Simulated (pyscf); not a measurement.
Optimised with ωB97X-D3(BJ)/def2-SVP in PySCF.

For •H₂C–GeH₃ + hydrogen (H₂) → H₃C–GeH₃ + H atom (H•), a hydrogen abstraction (doublet surface; H–H broken, C–H formed), PBE/def2-TZVP gives ΔE‡ = 23.4 kJ/mol and ΔE = -8.5 kJ/mol (zero: the separated reactants). In which direction and how far do B3LYP-D3(BJ)/def2-TZVP, M06-2X/def2-TZVP, ωB97M-D3(BJ)/def2-TZVP move these?

B3LYP-D3(BJ): ΔE‡ = 37.4 kJ/mol, ΔE = +8.1 kJ/mol; M06-2X: ΔE‡ = 53.7 kJ/mol, ΔE = -4.1 kJ/mol; ωB97M-D3(BJ): ΔE‡ = 45.4 kJ/mol, ΔE = -6.4 kJ/mol. PBE's barrier lies under all of them, by 14.0 to 30.2 kJ/mol. Its reaction energy lies under all of them, by 2.1 to 16.7 kJ/mol. •H₂C–GeH₃ lies 86.0 kJ/mol over its isomer H₃C–GeH₂• (electronic energy, ωB97M-D3(BJ)/def2-TZVP). This is the saddle that the search found; another between the same sides may lie lower. The angle at the transferred H is 177°. Elements up to Kr have no core potential and no relativistic terms here.
